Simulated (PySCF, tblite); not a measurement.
# C3H8S: changes of charge

Aim: compute the changes of charge of C3H8S (`CC(C)S`).

Programs: tblite 0.8.0 and PySCF 2.14.0, with routines of our own; each step states its level. All values are computed. Atoms count from 0.

### Step 1. The system as given

12 atoms, charge 0, multiplicity 1; geometry from: start built from the parent or by distance geometry.

### Step 2. Relaxing the molecule with GFN2-xTB

The job: settings as JSON, then the geometry in Å.

```
{"job": {"kind": "relax", "xc": "GFN2-xTB", "basis": "xTB"}, "charge": 0, "multiplicity": 1}
C      0.620900     1.038200    -0.501700
C      0.081000     0.045900     0.485400
C     -1.217500    -0.528000     0.072400
S      1.289500    -1.214900     0.919400
H     -0.016300     1.959300    -0.315400
H      0.561500     0.691500    -1.544900
H      1.648500     1.264500    -0.239200
H     -0.086900     0.632100     1.449300
H     -1.325900    -0.449300    -1.039600
H     -1.336300    -1.598200     0.320700
H     -2.099500     0.011800     0.503000
H      1.883500    -1.854300    -0.161400
```

Run with:

```bash
$ OMP_NUM_THREADS=1 python redox_run.py task.json out
```

The driver reads the jobs from task.json and runs them one after another.

What it wrote:

```text
step      E/eV     max force
  0    -373.45870    2.566
  1    -373.65845    1.083
  2    -373.73541    0.841
  3    -373.79536    0.613
  4    -373.84387    0.610
  5    -373.86900    0.582
  6    -373.88580    0.361
  7    -373.89646    0.363
  8    -373.90567    0.394
  9    -373.91432    0.244
 10    -373.92114    0.224
 11    -373.92938    0.310
 12    -373.94088    0.498
 13    -373.95259    0.475
 14    -373.96113    0.229
 15    -373.96594    0.190
 16    -373.96935    0.222
 17    -373.97394    0.304
 18    -373.97793    0.224
 19    -373.98065    0.123
 20    -373.98274    0.127
 21    -373.98520    0.190
 22    -373.98802    0.215
 23    -373.99108    0.154
 24    -373.99429    0.161
 25    -373.99786    0.164
 26    -374.00261    0.221
 27    -374.00995    0.267
 28    -374.02046    0.263
 29    -374.02944    0.240
 30    -374.03382    0.167
 31    -374.03744    0.235
 32    -374.03876    0.231
 33    -374.04255    0.170
 34    -374.04467    0.096
 35    -374.04655    0.076
 36    -374.04753    0.078
 37    -374.04874    0.085
 38    -374.04952    0.076
 39    -374.05033    0.058
 40    -374.05084    0.054
 41    -374.05139    0.051
 42    -374.05203    0.080
 43    -374.05268    0.088
 44    -374.05322    0.061
 45    -374.05361    0.045
 46    -374.05388    0.042
 47    -374.05411    0.044
 48    -374.05435    0.046
 49    -374.05458    0.037
 50    -374.05476    0.034
 51    -374.05491    0.030
 52    -374.05505    0.031
 53    -374.05524    0.037
 54    -374.05548    0.049
 55    -374.05576    0.051
 56    -374.05605    0.042
 57    -374.05636    0.056
 58    -374.05670    0.063
 59    -374.05705    0.060
 60    -374.05736    0.049
 61    -374.05764    0.047
 62    -374.05787    0.045
 63    -374.05803    0.028
 64    -374.05811    0.019
 65    -374.05815    0.012
 66    -374.05817    0.012
 67    -374.05818    0.008
```

Step by step: (not every step is listed)

```csv
step,energy from step 0 (eV),largest force (eV/Å)
0,0.0000,2.5662
1,-0.1997,1.0831
2,-0.2767,0.8412
3,-0.3367,0.6130
4,-0.3852,0.6103
5,-0.4103,0.5822
6,-0.4271,0.3612
7,-0.4378,0.3626
8,-0.4470,0.3941
13,-0.4939,0.4747
18,-0.5192,0.2243
23,-0.5324,0.1535
28,-0.5618,0.2630
33,-0.5838,0.1699
38,-0.5908,0.0758
43,-0.5940,0.0879
48,-0.5956,0.0456
53,-0.5965,0.0373
58,-0.5980,0.0632
62,-0.5992,0.0447
63,-0.5993,0.0285
64,-0.5994,0.0187
65,-0.5994,0.0124
66,-0.5995,0.0116
67,-0.5995,0.0081
```

Distances of close pairs at the start and the end, largest changes first:

| bond | before (Å) | after (Å) | change (Å) |
| --- | --- | --- | --- |
| S3–H11 | 1.389 | 1.332 | -0.058 |
| C1–H7 | 1.141 | 1.093 | -0.048 |
| C0–H4 | 1.135 | 1.089 | -0.047 |
| C1–C2 | 1.479 | 1.519 | +0.041 |
| C1–S3 | 1.800 | 1.839 | +0.039 |
| C2–H10 | 1.120 | 1.088 | -0.032 |
| C2–H8 | 1.120 | 1.089 | -0.031 |
| C0–C1 | 1.500 | 1.520 | +0.019 |

The next job starts from the end point, and lists it.

### Step 3. Infrared spectrum with GFN2-xTB

The job: settings as JSON, then the geometry in Å.

```
{"job": {"kind": "ir", "xc": "GFN2-xTB", "basis": "xTB"}, "charge": 0, "multiplicity": 1}
C      0.625389     1.111581    -0.400570
C      0.118776     0.030195     0.539029
C     -1.194009    -0.576612     0.073546
S      1.386811    -1.284992     0.746777
H     -0.091375     1.929675    -0.443954
H      0.757182     0.713915    -1.405632
H      1.579595     1.502951    -0.055626
H      0.010603     0.433222     1.549113
H     -1.087631    -0.989722    -0.928319
H     -1.507258    -1.372695     0.744845
H     -1.969829     0.186339     0.051993
H      1.374143    -1.685227    -0.523258
```

What it wrote:

```text
mode    cm-1     km/mol
  1     195.2     16.08
  2     220.5     20.99
  3     233.4      0.12
  4     303.0      5.89
  5     320.5      0.43
  6     413.2      1.11
  7     640.0      0.51
  8     818.3     13.27
  9     929.3      0.97
 10     948.7      1.24
 11     975.7      0.03
 12    1088.0     21.28
 13    1143.5      5.23
 14    1171.0      7.73
 15    1248.3     22.45
 16    1297.5      4.59
 17    1405.0      9.32
 18    1416.6      3.74
 19    1485.3      2.38
 20    1487.7      0.01
 21    1492.8      7.39
 22    1498.3      4.50
 23    2432.5    134.03
 24    2961.6     14.31
 25    3019.6      1.53
 26    3022.2     10.76
 27    3023.9     62.65
 28    3028.3     41.82
 29    3042.9     18.07
 30    3043.4     17.42
ZPE 265.009  H(298)-E 283.295  G(298)-E 189.435 kJ/mol  S 314.81 J/(mol K)
```

The strongest bands and the atoms that carry them (share of the mass-weighted mode):

| cm⁻¹ | km/mol | atoms |
| --- | --- | --- |
| 220 | 21.0 | H11 53 % |
| 1088 | 21.3 | H7 19 %, H4 14 %, H10 14 %, C1 13 % |
| 1248 | 22.4 | H7 67 %, C1 15 % |
| 2432 | 134.0 | H11 97 % |
| 3024 | 62.6 | H10 39 %, H5 37 %, H8 10 % |
| 3028 | 41.8 | H10 32 %, H5 22 %, H8 22 %, H4 19 % |
| 3043 | 18.1 | H6 91 % |
| 3043 | 17.4 | H9 91 % |

### Step 4. Optimising the geometry at PBE0-D3(BJ)/def2-SVP

The job, as its differences from that of step 3:

```diff
@@ -1,2 +1,2 @@
-{"job": {"kind": "ir", "xc": "GFN2-xTB", "basis": "xTB"}, "charge": 0, "multiplicity": 1}
+{"job": {"xc": "PBE0", "basis": "def2-SVP", "d3": "d3bj", "grid": 1, "kind": "geom"}, "charge": 0, "multiplicity": 1}
 C      0.625389     1.111581    -0.400570
```

What it wrote:

```text
step   0  E = -516.83751239  max force = 0.013167
step   1  E = -516.83882967  max force = 0.003196
step   2  E = -516.83886292  max force = 0.000187
step   3  E = -516.83886292  max force = 0.000132
optimisation converged
```

It took 13 s on 1 thread of Intel Xeon Platinum 8488C, shared host.

Along the way:

| step | energy from step 0 (eV) | largest force component (eV/Å) |
| --- | --- | --- |
| 0 | 0.0000 | 0.6771 |
| 1 | -0.0358 | 0.1643 |
| 2 | -0.0367 | 0.0096 |
| 3 | -0.0367 | 0.0068 |

Distances of close pairs at the start and the end, largest changes first:

```csv
bond,before (Å),after (Å),change (Å)
S3–H11,1.332,1.352,+0.020
C2–H10,1.088,1.103,+0.014
C0–H4,1.089,1.103,+0.014
C2–H8,1.089,1.102,+0.013
C0–H5,1.089,1.102,+0.013
C2–H9,1.087,1.099,+0.012
C0–H6,1.088,1.099,+0.011
C1–H7,1.093,1.104,+0.011
```

The end geometry stands in the next job.

```csv
at the end point,value
point group (found at 0.08 Å tolerance),Cs
"rotational constants (GHz, main isotopes)","7.894, 4.410, 3.158"
dipole moment (D),1.63
```

### Step 5. Harmonic vibrations (C₃H₈S): PBE0-D3(BJ)/def2-SVP

The job: settings as JSON, then the geometry in Å.

```
{"job": {"xc": "PBE0", "basis": "def2-SVP", "d3": "d3bj", "grid": 2, "kind": "hessian"}, "charge": 0, "multiplicity": 1}
C      0.619160     1.120687    -0.387039
C      0.136692     0.001393     0.521473
C     -1.200971    -0.574512     0.085694
S      1.405950    -1.304298     0.726394
H     -0.121706     1.936339    -0.425851
H      0.764103     0.752385    -1.415792
H      1.575946     1.533751    -0.038238
H      0.040582     0.391121     1.549394
H     -1.127665    -1.008390    -0.924980
H     -1.536819    -1.366308     0.769806
H     -1.971826     0.213175     0.055228
H      1.416701    -1.697059    -0.567350
```

What it wrote:

```text
coarse grid: 9848 points
cycle   1  E = -516.7588071932  dE =  1.026e-01  |g| = 2.962e-01  |ddm| = 3.217e+00
cycle   2  E = -516.7624752441  dE = -3.668e-03  |g| = 2.923e-01  |ddm| = 7.174e-01
cycle   3  E = -516.7854640376  dE = -2.299e-02  |g| = 2.434e-02  |ddm| = 3.112e-01
cycle   4  E = -516.7855676879  dE = -1.037e-04  |g| = 1.611e-02  |ddm| = 6.214e-02
cycle   5  E = -516.7856387931  dE = -7.111e-05  |g| = 3.287e-03  |ddm| = 2.257e-02
cycle   6  E = -516.7856413379  dE = -2.545e-06  |g| = 6.680e-04  |ddm| = 3.811e-03
final grid: 88352 points
cycle   7  E = -516.8388379612  dE = -1.731e-05  |g| = 7.352e-03  |ddm| = 2.387e-02
cycle   8  E = -516.8388293564  dE =  8.605e-06  |g| = 9.245e-03  |ddm| = 1.739e-02
cycle   9  E = -516.8388523683  dE = -2.301e-05  |g| = 7.491e-04  |ddm| = 1.037e-02
cycle  10  E = -516.8388525118  dE = -1.435e-07  |g| = 1.399e-04  |ddm| = 9.104e-04
cycle  11  E = -516.8388525166  dE = -4.731e-09  |g| = 2.196e-05  |ddm| = 1.638e-04
cycle  12  E = -516.8388525167  dE = -1.235e-10  |g| = 5.635e-06  |ddm| = 3.289e-05
cycle  13  E = -516.8388525167  dE = -1.137e-11  |g| = 8.142e-07  |ddm| = 1.048e-05
converged SCF energy = -516.8388525167

mode    cm-1
  1     217.6
  2     250.0
  3     272.8
  4     334.1
  5     341.9
  6     409.6
  7     636.3
  8     867.9
  9     920.0
 10     927.4
 11     955.8
 12    1106.2
 13    1154.7
 14    1186.5
 15    1288.5
 16    1324.9
 17    1386.4
 18    1397.9
 19    1452.1
 20    1457.2
 21    1466.9
 22    1474.2
 23    2699.0
 24    3045.4
 25    3048.7
 26    3079.6
 27    3133.3
 28    3138.4
 29    3166.3
 30    3167.4
ZPE 270.995  H(298)-E 288.766  G(298)-E 196.066 kJ/mol  S 310.92 J/(mol K)
```

Wall time 2.4 min (1 thread of Intel Xeon Platinum 8488C, shared host); peak memory 1.4 GiB.

Zero-point energy 271.00 kJ/mol (xTB gave 265.01).

### Step 6. Single point (C₃H₈S): wB97X-D3(BJ)/ma-def2-TZVP

Geometry: PBE0-D3(BJ)/def2-SVP.

The job, as its differences from that of step 5:

```diff
@@ -1,2 +1,2 @@
-{"job": {"xc": "PBE0", "basis": "def2-SVP", "d3": "d3bj", "grid": 2, "kind": "hessian"}, "charge": 0, "multiplicity": 1}
+{"job": {"kind": "sp", "xc": "wB97X", "basis": "ma-def2-TZVP", "d3": "d3bj", "grid": 2}, "charge": 0, "multiplicity": 1}
 C      0.619160     1.120687    -0.387039
```

What it wrote:

```text
coarse grid: 9848 points
cycle   1  E = -517.4558955993  dE =  2.643e-01  |g| = 2.696e-01  |ddm| = 2.259e+00
cycle   2  E = -517.4743438224  dE = -1.845e-02  |g| = 1.748e-01  |ddm| = 6.334e-01
cycle   3  E = -517.4809475267  dE = -6.604e-03  |g| = 3.560e-02  |ddm| = 2.161e-01
cycle   4  E = -517.4813189180  dE = -3.714e-04  |g| = 1.332e-02  |ddm| = 6.558e-02
cycle   5  E = -517.4813774287  dE = -5.851e-05  |g| = 3.681e-03  |ddm| = 1.883e-02
cycle   6  E = -517.4813829817  dE = -5.553e-06  |g| = 8.612e-04  |ddm| = 1.148e-02
final grid: 88352 points
cycle   7  E = -517.4750755491  dE = -3.626e-05  |g| = 3.207e-03  |ddm| = 3.709e-02
cycle   8  E = -517.4750767762  dE = -1.227e-06  |g| = 2.549e-03  |ddm| = 5.906e-03
cycle   9  E = -517.4750782291  dE = -1.453e-06  |g| = 2.411e-04  |ddm| = 2.011e-03
cycle  10  E = -517.4750782537  dE = -2.459e-08  |g| = 1.399e-04  |ddm| = 7.450e-04
cycle  11  E = -517.4750782591  dE = -5.467e-09  |g| = 2.489e-05  |ddm| = 1.890e-04
converged SCF energy = -517.4750782591
```

Wall time 11 s (1 thread of Intel Xeon Platinum 8488C, shared host); peak memory 0.68 GiB.

### Step 7. Single point (C₃H₈S+ (doublet)): wB97X-D3(BJ)/ma-def2-TZVP

Geometry: PBE0-D3(BJ)/def2-SVP, that of another charge or spin state.

The job, as its differences from that of step 6:

```diff
@@ -1,2 +1,2 @@
-{"job": {"kind": "sp", "xc": "wB97X", "basis": "ma-def2-TZVP", "d3": "d3bj", "grid": 2}, "charge": 0, "multiplicity": 1}
+{"job": {"kind": "sp", "xc": "wB97X", "basis": "ma-def2-TZVP", "d3": "d3bj", "grid": 2}, "charge": 1, "multiplicity": 2}
 C      0.619160     1.120687    -0.387039
```

What it wrote:

```text
final grid: 88352 points
cycle   1  E = -517.1243837017  dE = -4.152e-02  |g| = 1.655e-01  |ddm| = 5.679e-01
cycle   2  E = -517.1325790135  dE = -8.195e-03  |g| = 1.009e-01  |ddm| = 2.978e-01
cycle   3  E = -517.1360965072  dE = -3.517e-03  |g| = 8.777e-03  |ddm| = 9.068e-02
cycle   4  E = -517.1361834375  dE = -8.693e-05  |g| = 4.941e-03  |ddm| = 1.269e-02
cycle   5  E = -517.1362186329  dE = -3.520e-05  |g| = 1.748e-03  |ddm| = 8.738e-03
cycle   6  E = -517.1362279633  dE = -9.330e-06  |g| = 8.632e-04  |ddm| = 4.335e-03
cycle   7  E = -517.1362295309  dE = -1.568e-06  |g| = 4.013e-04  |ddm| = 1.578e-03
cycle   8  E = -517.1362300685  dE = -5.376e-07  |g| = 1.076e-04  |ddm| = 1.318e-03
cycle   9  E = -517.1362301223  dE = -5.378e-08  |g| = 3.836e-05  |ddm| = 4.069e-04
cycle  10  E = -517.1362301290  dE = -6.718e-09  |g| = 1.738e-05  |ddm| = 1.304e-04
converged SCF energy = -517.1362301290
```

Run time: 22 s. Hardware: 1 thread of Intel Xeon Platinum 8488C, shared host; peak memory 0.78 GiB.

### Step 8. Optimising the geometry with GFN2-xTB

This step treats C₃H₈S+ (doublet), labelled `CC(C)[SH+]` (the label fixes atoms and charge, not where charge and spin sit).

The job: settings as JSON, then the geometry in Å.

```
{"job": {"kind": "relax", "xc": "GFN2-xTB", "basis": "xTB"}, "charge": 1, "multiplicity": 2}
C      0.635400     1.114600    -0.392300
C      0.126000     0.010000     0.498500
C     -1.183500    -0.582100     0.088900
S      1.403500    -1.289700     0.705800
H     -0.124900     1.932500    -0.414500
H      0.753100     0.750700    -1.424600
H      1.576400     1.539600    -0.049200
H      0.052000     0.400100     1.554400
H     -1.118700    -1.015200    -0.926200
H     -1.546200    -1.369000     0.775100
H     -1.978700     0.209200     0.048400
H      1.408200    -1.703800    -0.567500
```

What it wrote:

```text
step      E/eV     max force
  0    -360.33853    2.133
  1    -360.42627    0.414
  2    -360.43567    0.341
  3    -360.44253    0.255
  4    -360.44648    0.138
  5    -360.44847    0.125
  6    -360.44993    0.117
  7    -360.45146    0.110
  8    -360.45293    0.120
  9    -360.45417    0.100
 10    -360.45512    0.078
 11    -360.45583    0.072
 12    -360.45640    0.080
 13    -360.45696    0.080
 14    -360.45749    0.064
 15    -360.45790    0.055
 16    -360.45818    0.040
 17    -360.45837    0.034
 18    -360.45854    0.039
 19    -360.45871    0.039
 20    -360.45888    0.038
 21    -360.45902    0.033
 22    -360.45913    0.031
 23    -360.45928    0.037
 24    -360.45956    0.057
 25    -360.46012    0.111
 26    -360.46086    0.152
 27    -360.46172    0.130
 28    -360.46297    0.085
 29    -360.46369    0.098
 30    -360.46478    0.156
 31    -360.46594    0.189
 32    -360.46748    0.116
 33    -360.46837    0.052
 34    -360.46859    0.050
 35    -360.46911    0.057
 36    -360.46968    0.084
 37    -360.47045    0.103
 38    -360.47126    0.098
 39    -360.47214    0.127
 40    -360.47365    0.126
 41    -360.47627    0.106
 42    -360.47737    0.077
 43    -360.47858    0.117
 44    -360.47959    0.094
 45    -360.48041    0.204
 46    -360.48168    0.103
 47    -360.48288    0.084
 48    -360.48411    0.119
 49    -360.48643    0.170
 50    -360.48896    0.221
 51    -360.48636    0.491
 52    -360.49395    0.127
 53    -360.49582    0.122
 54    -360.49723    0.391
 55    -360.50068    0.129
 56    -360.50274    0.123
 57    -360.50734    0.539
 58    -360.51338    0.075
 59    -360.51581    0.069
 60    -360.51640    0.330
 61    -360.51834    0.088
 62    -360.51898    0.078
 63    -360.52009    0.095
 64    -360.52042    0.060
 65    -360.52096    0.054
 66    -360.52151    0.058
 67    -360.52223    0.058
 68    -360.52306    0.077
 69    -360.52407    0.102
 70    -360.52478    0.095
 71    -360.52540    0.071
 72    -360.52580    0.058
 73    -360.52665    0.038
 74    -360.52725    0.045
 75    -360.52766    0.039
 76    -360.52784    0.030
 77    -360.52794    0.035
 78    -360.52802    0.019
 79    -360.52807    0.017
 80    -360.52812    0.018
 81    -360.52817    0.017
 82    -360.52825    0.022
 83    -360.52835    0.025
 84    -360.52846    0.027
 85    -360.52858    0.033
 86    -360.52871    0.035
 87    -360.52888    0.033
 88    -360.52906    0.025
 89    -360.52918    0.026
 90    -360.52924    0.022
 91    -360.52927    0.017
 92    -360.52931    0.015
 93    -360.52934    0.011
 94    -360.52936    0.006
```

Step by step: (not every step is listed)

```csv
step,energy from step 0 (eV),largest force (eV/Å)
0,0.0000,2.1326
1,-0.0877,0.4142
2,-0.0971,0.3412
3,-0.1040,0.2546
4,-0.1080,0.1378
5,-0.1099,0.1245
6,-0.1114,0.1167
7,-0.1129,0.1101
8,-0.1144,0.1196
16,-0.1197,0.0395
24,-0.1210,0.0571
32,-0.1290,0.1164
40,-0.1351,0.1258
48,-0.1456,0.1192
56,-0.1642,0.1228
64,-0.1819,0.0596
72,-0.1873,0.0578
80,-0.1896,0.0182
88,-0.1905,0.0251
89,-0.1907,0.0256
90,-0.1907,0.0217
91,-0.1907,0.0175
92,-0.1908,0.0153
93,-0.1908,0.0107
94,-0.1908,0.0062
```

Close pairs (by a distance rule), those that changed most:

```
  bond  before (Å)  after (Å)  change (Å)
C2–H10       1.123      1.088      -0.034
 C0–H4       1.117      1.088      -0.029
 C1–H7       1.128      1.109      -0.019
 C1–C2       1.494      1.514      +0.019
 C1–S3       1.834      1.816      -0.019
 C2–H9       1.105      1.088      -0.017
 C2–H8       1.106      1.090      -0.016
S3–H11       1.339      1.350      +0.011
```

The next job starts from the end point, and lists it.

### Step 9. Vibrational analysis with GFN2-xTB

The job: settings as JSON, then the geometry in Å.

```
{"job": {"kind": "ir", "xc": "GFN2-xTB", "basis": "xTB"}, "charge": 1, "multiplicity": 2}
C      0.586230     1.280481    -0.379777
C      0.222178    -0.008892     0.328556
C     -1.112751    -0.606140    -0.061416
S      1.608597    -1.181049     0.309156
H     -0.151030     2.048978    -0.158529
H      0.597416     1.128999    -1.459746
H      1.566242     1.648540    -0.083598
H      0.174646     0.231304     1.410001
H     -1.109730    -0.892139    -1.113236
H     -1.372393    -1.481398     0.530772
H     -1.896403     0.136446     0.076238
H      0.889541    -2.308218     0.498264
```

What it wrote:

```text
mode    cm-1     km/mol
  1     171.6      0.95
  2     177.4     40.18
  3     214.1      1.10
  4     290.3      5.82
  5     319.7      0.79
  6     399.1     14.31
  7     627.3      6.19
  8     792.5     12.94
  9     899.9      1.71
 10     919.5      5.73
 11     965.9      4.19
 12     982.6      8.43
 13    1078.7     29.64
 14    1103.4     10.36
 15    1141.0     72.97
 16    1168.2     12.13
 17    1376.6    104.92
 18    1402.1     50.27
 19    1407.3      2.39
 20    1426.0      4.78
 21    1435.3      6.05
 22    1453.2     25.93
 23    2312.6     55.95
 24    2750.2     40.04
 25    3006.8     26.63
 26    3017.7     18.91
 27    3041.0      2.50
 28    3048.3      9.78
 29    3051.0      4.81
 30    3055.4     12.12
ZPE 257.405  H(298)-E 276.318  G(298)-E 179.335 kJ/mol  S 325.28 J/(mol K)
```

The strongest bands and the atoms that carry them (share of the mass-weighted mode):

```
cm⁻¹  km/mol                                atoms
 177    40.2                             H11 90 %
1079    29.6                     H7 61 %, H5 11 %
1141    73.0   C1 27 %, C0 11 %, H9 11 %, C2 11 %
1377   104.9   H6 24 %, H5 21 %, H9 16 %, H8 14 %
1402    50.3  H8 19 %, H5 18 %, H4 16 %, H10 14 %
2313    56.0                             H11 97 %
2750    40.0                              H7 93 %
3007    26.6                              H5 85 %
```

### Step 10. Relaxing the molecule at PBE0-D3(BJ)/def2-SVP

This step treats C₃H₈S+ (doublet), labelled `CC(C)[SH+]` (the label fixes atoms and charge, not where charge and spin sit).

The job, as its differences from that of step 9:

```diff
@@ -1,2 +1,2 @@
-{"job": {"kind": "ir", "xc": "GFN2-xTB", "basis": "xTB"}, "charge": 1, "multiplicity": 2}
+{"job": {"xc": "PBE0", "basis": "def2-SVP", "d3": "d3bj", "grid": 1, "kind": "geom"}, "charge": 1, "multiplicity": 2}
 C      0.586230     1.280481    -0.379777
```

What it wrote:

```text
step   0  E = -516.50677474  max force = 0.010265
step   1  E = -516.50864123  max force = 0.002728
step   2  E = -516.50882390  max force = 0.001472
step   3  E = -516.50892606  max force = 0.000709
step   4  E = -516.50894902  max force = 0.000509
step   5  E = -516.50895528  max force = 0.000069
optimisation converged
```

It took 36 s on 1 thread of Intel Xeon Platinum 8488C, shared host; peak memory 0.44 GiB.

The steps of the relaxation:

| step | energy from step 0 (eV) | largest force component (eV/Å) |
| --- | --- | --- |
| 0 | 0.0000 | 0.5278 |
| 1 | -0.0508 | 0.1403 |
| 2 | -0.0558 | 0.0757 |
| 3 | -0.0585 | 0.0365 |
| 4 | -0.0592 | 0.0262 |
| 5 | -0.0593 | 0.0035 |

Close pairs (by a distance rule), those that changed most:

| bond | before (Å) | after (Å) | change (Å) |
| --- | --- | --- | --- |
| C1–C2 | 1.514 | 1.531 | +0.017 |
| S3–H11 | 1.350 | 1.364 | +0.014 |
| C0–H4 | 1.088 | 1.100 | +0.012 |
| C2–H10 | 1.088 | 1.100 | +0.012 |
| C2–H9 | 1.088 | 1.100 | +0.011 |
| C0–H6 | 1.088 | 1.099 | +0.011 |
| C0–H5 | 1.091 | 1.100 | +0.010 |
| C2–H8 | 1.090 | 1.099 | +0.009 |

The end geometry stands in the next job.

```csv
at the end point,value
point group (found at 0.08 Å tolerance),C1
"rotational constants (GHz, main isotopes)","7.700, 4.603, 3.154"
⟨S²⟩,0.754
```

(Continued in part 2 of 2.)
